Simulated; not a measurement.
Values for one crystal, relaxed and computed with an electronic-structure code at the r²SCAN+D4 level (PAW); other levels are named.

| Property | Value |
|---|---|
| Volume per atom | 22.93 Å³ |
| Band gap | 3.67 eV (indirect) |
| Formation energy from the elements (no fitted shifts) | -2.93 eV/atom |
| Gap with spin–orbit coupling | 3.49 eV |
| Hole effective mass | 0.24, 2.5, 4.2 mₑ (principal values) |
| Conduction-band minimum | at M |
| Valence-band maximum | on the Γ–X line, 79 % of the way from Γ |

Problem. Which of these materials gives this?
(A) VI2, CdI2 type
(B) CaHBr, P4/nmm (Ca on 2c, H on 2a, Br on 2c)
(C) PI2, P-1 (P on 2i, I on 2i, I on 2i)
(D) LuIO, P4/nmm (Lu on 2c, I on 2c, O on 2b)

Solution. D, LuIO, P4/nmm (Lu on 2c, I on 2c, O on 2b)

A phase with this formula and space group has been measured at room temperature (as given in COD 2216822: Acta Crystallographica Section E 63, i193 (2007)). Symmetry was held in the r²SCAN+D4 relaxation; whether a distortion lowers the energy is not shown. The references are the lowest solids computed at this level, not always the standard phases (solids in place of the gases). Scalar-relativistic: spin–orbit coupling is off unless named, which matters more the heavier the elements.

Potentials: the later of the program's two PAW sets.
